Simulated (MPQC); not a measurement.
# BHO2 (SMILES O=BO): a chain of runs

We compute a structure relaxation (UHF/STO-3G*), then vibrational wavenumbers (UHF/STO-3G*), then the energy (UHF/6-31++G) of BHO2. 

Program for the calculation: MPQC 2.3.1.

**1. Starting point**

BHO2: 4 atoms, total charge 0, spin state singlet. As SMILES, `O=BO`. The shape is that of a PBE0-D4/def2-TZVP optimisation. The run starts from this shape.

Bond lengths: O1–B2 1.210 Å, B2–O3 1.322 Å, O3–H4 0.960 Å. Angles: O1–B2–O3 177.5°, B2–O3–H4 117.0°.

**2. A structure relaxation at UHF/STO-3G(d) (hessian update BFGS) (run 1)**

mol.in

```
% BHO2
molecule<Molecule>: (
  symmetry = auto
  unit = angstrom
  { atoms geometry } = {
    O  [ -1.555100 0.523500 0.428500 ]
    B  [ -0.423900 0.132000 0.248600 ]
    O  [ 0.816700 -0.302000 0.108600 ]
    H  [ 1.162300 -0.353500 -0.785700 ]
  }
)
basis<GaussianBasisSet>: (
  name = "STO-3G*"
  molecule = $:molecule
)
mpqc: (
  checkpoint = no
  savestate = no
  restart = no
  do_energy = yes
  do_gradient = no
  optimize = yes
  coor<RedundMolecularCoor>: (
    molecule = $:molecule
    generator<IntCoorGen>: ( molecule = $:molecule )
  )
  mole<UHF>: (
    molecule = $:molecule
    basis = $:basis
    total_charge = 0
    multiplicity = 1
    memory = 1000000000
    print_evals = yes
    print_npa = yes
    maxiter = 80
    guess_wavefunction<UHF>: (
      molecule = $:molecule
      total_charge = 0
      multiplicity = 1
      memory = 1000000000
      value_accuracy = 1e-3
      basis<GaussianBasisSet>: (
        name = "STO-2G"
        molecule = $:molecule
      )
    )
    coor = $..:coor
  )
  opt<QNewtonOpt>: (
    function = $..:mole
    max_iterations = 40
    update<BFGSUpdate>: ()
    convergence<MolEnergyConvergence>: (
      cartesian = yes
      energy = $..:..:mole
    )
  )
)
```

Run with:

```sh
$ mpqc mol.in > mol.out
```

The log of the run:

```text
MPQC: Massively Parallel Quantum Chemistry
[...]
      USCF::init: total charge = 0
[...]
      iter     1 energy = -167.0775401341 delta = 4.86650e-01
[...]
    symmetry = cs
[...]
  <S^2>      = -0.000000
  total scf energy = -172.7049003511
[...]
  Total Gradient:
       1   O  -0.0000026239   0.0000009858  -0.0000005423
       2   B  -0.0000012361   0.0000001775   0.0000032892
       3   O   0.0000007639  -0.0000002884   0.0000001757
       4   H   0.0000030961  -0.0000008748  -0.0000029226
  Max Gradient     :   0.0000032892   0.0001000000  yes
  Max Displacement :   0.0000159245   0.0001000000  yes
  Gradient*Displace:   0.0000000001   0.0001000000  yes
[...]
  Value of the MolecularEnergy: -172.7049003511
[...]
      nbasis = 16
[...]
    nalpha = 11
    nbeta = 11
[...]
```

Wall time 0.44 s (1 thread of Arm Neoverse V1, shared host).

The path in brief:

| step | energy from the first frame kept (eV) | largest force (eV/Å) |
| --- | --- | --- |
| 1 | 0.0000 | 1.3164 |
| 2 | -0.0192 | 0.6749 |
| 3 | -0.0243 | 0.1757 |
| 4 | -0.0247 | 0.0097 |
| 5 | -0.0248 | 0.0063 |
| 6 | -0.0247 | 0.0029 |
| 7 | -0.0247 | 0.0015 |
| 8 | -0.0247 | 0.0002 |

After the run. Bond lengths: O1–B2 1.187 Å, B2–O3 1.347 Å, O3–H4 0.983 Å. Angles: O1–B2–O3 176.2°, B2–O3–H4 110.4°.

**3. Vibrational wavenumbers at UHF/STO-3G(d) (run 2)**

run.in

```
% BHO2
molecule<Molecule>: (
    symmetry = auto
    unit = angstrom
    { atoms geometry } = {
        O  [ -1.188521       0.412758       0.171471 ]
        B  [ -0.078256       0.027712       0.004684 ]
        O  [ 1.188517      -0.418859      -0.096079 ]
        H  [ 1.469451      -0.443490      -1.037747 ]
    }
)
basis<GaussianBasisSet>: (
    name = "STO-3G*"
    molecule = $:molecule
)
mpqc: (
    checkpoint = no
    savestate = no
    restart = no
    do_energy = yes
    do_gradient = no
    optimize = no
    mole<UHF>: (
        molecule = $:molecule
        basis = $:basis
        total_charge = 0
        multiplicity = 1
        memory = 1000000000
        print_evals = yes
        print_npa = yes
        maxiter = 80
        guess_wavefunction<UHF>: (
            molecule = $:molecule
            total_charge = 0
            multiplicity = 1
            memory = 1000000000
            value_accuracy = 1e-3
            basis<GaussianBasisSet>: (
                name = "STO-2G"
                molecule = $:molecule
            )
        )
        hessian<FinDispMolecularHessian>: (
            checkpoint = no
            restart = no
        )
    )
    freq<MolecularFrequencies>: (
        molecule = $:molecule
    )
)
```

Run with:

```sh
$ mpqc -o run.out run.in
```

The log of the run:

```text
MPQC: Massively Parallel Quantum Chemistry
[...]
      USCF::init: total charge = 0
[...]
      iter     1 energy = -167.0677219001 delta = 4.87247e-01
[...]
Value of the MolecularEnergy: -172.7049003458
[...]
  Total Gradient:
       1   O  -0.0002027068  -0.0004417433  -0.0000318389
       2   B   0.0003302983   0.0008364018   0.0000663482
       3   O  -0.0001161411  -0.0003551403  -0.0000282881
       4   H  -0.0000114504  -0.0000395182  -0.0000062212
  Molecule: setting point group to cs
  The external rank is 6
  Frequencies (cm-1; negative is imaginary):
  A'
     1  4290.47
     2  2420.98
     3  1292.90
     4  1074.74
     5   465.79
[...]
  THERMODYNAMIC ANALYSIS:
  Contributions to the nonelectronic enthalpy at 298.15 K:
                     kJ/mol       kcal/mol
    E0vib        =   60.0200      14.3451
    Evib(T)      =    1.3697       0.3274
    Erot(T)      =    3.7185       0.8887
    Etrans(T)    =    3.7185       0.8887
    PV(T)        =    2.4790       0.5925
    Total nonelectronic enthalpy:
    H_nonel(T)   =   71.3056      17.0424
  Contributions to the entropy at 298.15 K and 1.0 atm:
                     J/(mol*K)    cal/(mol*K)
    S_trans(T,P) =  155.9441      37.2715
[...]
      symmetry = cs
[...]
      nbasis = 16
[...]
  <S^2>      = -0.000000
  total scf energy = -172.7049003411
[...]
    nalpha = 11
    nbeta = 11
[...]
```

It took 0.62 s on 1 thread of Arm Neoverse V1, shared host.

**4. A single-point energy at UHF/6-31++G (run 3)**

run.in

```
% BHO2
molecule<Molecule>: (
   symmetry = auto
   unit = angstrom
   { atoms geometry } = {
      O  [ -1.188521       0.412758       0.171471 ]
      B  [ -0.078256       0.027712       0.004684 ]
      O  [ 1.188517      -0.418859      -0.096079 ]
      H  [ 1.469451      -0.443490      -1.037747 ]
   }
)
basis<GaussianBasisSet>: (
   name = "6-31++G"
   molecule = $:molecule
)
mpqc: (
   checkpoint = no
   savestate = no
   restart = no
   do_energy = yes
   do_gradient = no
   optimize = no
   mole<UHF>: (
      molecule = $:molecule
      basis = $:basis
      total_charge = 0
      multiplicity = 1
      memory = 1000000000
      print_evals = yes
      print_npa = yes
      maxiter = 80
      guess_wavefunction<UHF>: (
         molecule = $:molecule
         total_charge = 0
         multiplicity = 1
         memory = 1000000000
         value_accuracy = 1e-3
         basis<GaussianBasisSet>: (
            name = "STO-2G"
            molecule = $:molecule
         )
      )
   )
)
```

Run with:

```sh
$ mpqc -o run.out run.in
```

The log of the run:

```text
MPQC: Massively Parallel Quantum Chemistry
[...]
      USCF::init: total charge = 0
[...]
      iter     1 energy = -167.0677219001 delta = 4.87247e-01
[...]
  <S^2>      = -0.000000
  total scf energy = -175.0014315720
Value of the MolecularEnergy: -175.0014315720
[...]
      symmetry = cs
[...]
      nbasis = 42
[...]
    nalpha = 11
    nbeta = 11
[...]
```

It took 0.36 s on 1 thread of Arm Neoverse V1, shared host.

**5. Summary of results**

```
                                                                     quantity             value
                                  run 1, UHF/STO-3G*: total energy at the end     -172.70490 Eh
                               run 2, UHF/STO-3G*: lowest harmonic wavenumber          466 cm⁻¹
                              run 2, UHF/STO-3G*: highest harmonic wavenumber         4290 cm⁻¹
                                        run 2, UHF/STO-3G*: zero-point energy       60.0 kJ/mol
run 2, UHF/STO-3G*: ideal-gas entropy at 298.15 K (symmetry number 1 as used)  58.1 cal/(mol K)
                                             run 3, UHF/6-31++G: total energy     -175.00143 Eh
```

What this shows: All 6 modes are real, so the shape is a minimum at this level.
